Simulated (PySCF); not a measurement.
**Broadened absorption spectrum of C4H6N2**

Species: C₄H₆N₂.
SMILES with atom numbers: `[CH3:1][c:2]1[n:3][cH:4][cH:5][nH:6]1` (hydrogens: H7, H8, H9 on C1; H10 on C4; H11 on C5; H12 on N6)

Geometry (PBE0-D3(BJ)/def2-SVP, Å), atoms numbered from 1 in this order:
```
atom  x, y, z in Å
C1     1.8130    0.0087    0.3142
C2     0.3401    0.1172    0.1436
N3    -0.4521    0.9467    0.7830
C4    -1.7144    0.7028    0.3173
C5    -1.6935   -0.2950   -0.6250
N6    -0.3731   -0.6581   -0.7238
H7     2.1249    0.7427    1.0668
H8     2.3535    0.2202   -0.6227
H9     2.1158   -0.9933    0.6591
H10   -2.5786    1.2569    0.6819
H11   -2.4747   -0.7657   -1.2164
H12    0.0028   -1.3729   -1.3320
```

Computed with TDDFT CAM-B3LYP/def2-SVPD, vertical, gas phase, core orbitals frozen in the response (PySCF).

Computed states:

```
state  E (eV)       f
   S1    5.94  0.0059
   S2    6.48   0.213
   S3    6.77  0.0015
   S4    6.89   0.013
   S5    7.12   0.011
   S6    7.15   0.021
```

Broadening: Gaussians 0.3 eV wide at half height, area fixed by f = 4.319×10⁻⁹ ∫ε dν̃. The cross-section is σ = 3.8235×10⁻²¹ ε cm², given in Mb (10⁻¹⁸ cm²). The width is an assumption, not a result. The curve ends short of the highest state used, and states not computed would add to its high-energy end.

Question: Give the broadened spectrum and its maxima.

Answer: 
```tsv
E (eV)	σ (Mb)
5.49	0.00
5.52	0.01
5.54	0.01
5.57	0.03
5.59	0.04
5.62	0.08
5.64	0.12
5.67	0.20
5.69	0.28
5.72	0.43
5.74	0.57
5.76	0.72
5.79	0.98
5.81	1.17
5.84	1.46
5.86	1.63
5.89	1.86
5.91	1.96
5.94	2.03
5.96	2.03
5.99	1.94
6.01	1.86
6.04	1.73
6.06	1.69
6.08	1.73
6.11	2.05
6.13	2.53
6.16	3.86
6.18	5.30
6.21	8.52
6.23	11.53
6.26	17.51
6.28	22.51
6.31	31.39
6.33	38.02
6.36	48.40
6.38	55.14
6.41	64.02
6.43	68.58
6.45	71.68
6.48	73.16
6.50	71.92
6.53	66.97
6.55	61.96
```

Maxima: 208 nm (5.95 eV), ε about 530, made up of S1 (99%); 191 nm (6.48 eV), ε about 19000, made up of S2 (100%) (ε in L mol⁻¹ cm⁻¹; maxima over ε = 5, shares over 10%).

Question: What would ε be at 6.48 eV, the highest of these maxima, with half the width (0.15 eV)?

Answer: About 38200 L mol⁻¹ cm⁻¹ against 19100, a factor of about 1.99; a lone state at its own centre would give exactly 2.

Question: Coming from long wavelengths, where does ε first pass 100 L mol⁻¹ cm⁻¹?

Answer: At about 217 nm (5.71 eV), 0.23 eV below S1.

Question: On this curve, what absorbance would a 10⁻⁴ mol/L sample give at 193 nm over a 1 cm path?

Answer: 193 nm is 6.424 eV, where ε is about 18000 L mol⁻¹ cm⁻¹, so A = ε c l ≈ 1.8 (Beer–Lambert, with the gas-phase spectrum and the assumed width).

Time and hardware: the TDDFT CAM-B3LYP/def2-SVPD run behind this (12 atoms in its input) took 30 s of wall time on one thread (processor not recorded).
